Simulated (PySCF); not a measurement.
Isomers of C4H9PS, mass 120.016 u with the commonest isotopes. Level of theory: CAM-B3LYP/def2-SVPD in PySCF (dipole) on a GFN2-xTB geometry, gas phase. One conformer each, none proved a minimum here; rigid rotors.

Question: Order these by rotational constant A, smallest first.
A. `[CH3:1][CH2:2][C@@H:3]1[CH2:4][P@@H:5]1=[S:6]` with C1–C2–C3–C4 161°
B. `[CH3:1][C@H:2]1[CH2:3][P@@H:4](=[S:5])[CH2:6]1` with C1–C2–C3–P4 141°, C2–C3–P4–S5 -140°, C3–P4–C6–C2 16°, C1–C2–C6–P4 -141°
C. `[CH2:1]1[CH2:2][S:3][CH2:4][CH2:5][PH:6]1` with P6–C1–C2–S3 -67°, C1–C2–S3–C4 65°, C2–S3–C4–C5 -65°, S3–C4–C5–P6 67°
D. `[CH2:1]=[C:2]([CH3:3])[P@H:4]([CH3:5])=[S:6]` with C1–C2–P4–C5 109°

Answer: A (3218 MHz), D (3333 MHz), C (3610 MHz), B (6419 MHz).

Question: Order these by rotational constant B, largest first.
A. `[CH3:1][C@H:2]1[CH2:3][P@@H:4](=[S:5])[CH2:6]1` with C1–C2–C3–P4 141°, C2–C3–P4–S5 -140°, C3–P4–C6–C2 16°, C1–C2–C6–P4 -141°
B. `[CH2:1]1[CH2:2][S:3][CH2:4][CH2:5][PH:6]1` with P6–C1–C2–S3 -67°, C1–C2–S3–C4 65°, C2–S3–C4–C5 -65°, S3–C4–C5–P6 67°
C. `[CH3:1][CH2:2][C@@H:3]1[CH2:4][P@@H:5]1=[S:6]` with C1–C2–C3–C4 161°

Answer: B (2055 MHz), C (1708 MHz), A (1226 MHz).

Question: Order these by out-of-plane moment Σ m c² = (Ia + Ib − Ic)/2, smallest first.
A. `[CH3:1][C@H:2]1[CH2:3][P@@H:4](=[S:5])[CH2:6]1` with C1–C2–C3–P4 141°, C2–C3–P4–S5 -140°, C3–P4–C6–C2 16°, C1–C2–C6–P4 -141°
B. `[CH2:1]1[CH2:2][S:3][CH2:4][CH2:5][PH:6]1` with P6–C1–C2–S3 -67°, C1–C2–S3–C4 65°, C2–S3–C4–C5 -65°, S3–C4–C5–P6 67°
C. `[CH3:1][CH2:2][C@@H:3]1[CH2:4][P@@H:5]1=[S:6]` with C1–C2–C3–C4 161°
D. `[CH2:1]=[C:2]([CH3:3])[P@H:4]([CH3:5])=[S:6]` with C1–C2–P4–C5 109°

Answer: B (17.76 u·Å²), C (29.28 u·Å²), D (30.78 u·Å²), A (32.13 u·Å²).

| SMILES | point group | Ia (u·Å²) | Ib (u·Å²) | Ic (u·Å²) | κ | μa (D) | μb (D) | μc (D) |
| --- | --- | --- | --- | --- | --- | --- | --- | --- |
| CC[C@@H]1C[P@@H]1=S | C1 | 157.07 | 295.93 | 394.44 | -0.56 | 3.00 | 2.88 | 0.94 |
| C1CSCCP1 | Cs | 139.99 | 245.95 | 350.43 | -0.43 | 0.33 | 0.00 | 0.72 |
| C[C@H]1C[P@@H](=S)C1 | Cs | 78.73 | 412.15 | 426.61 | -0.98 | 4.70 | 0.01 | 1.53 |
| C=C(C)[P@H](C)=S | C1 | 151.65 | 297.32 | 387.41 | -0.61 | 4.29 | 2.25 | 0.23 |

Cost: 4 timed runs behind this (TDDFT CAM-B3LYP/def2-SVPD; inputs of 15 atoms) needed 37 s to 1.7 min of wall time each, on one thread of Arm Neoverse V1 or Arm Neoverse V2 (where recorded). Some hosts were shared with other jobs.
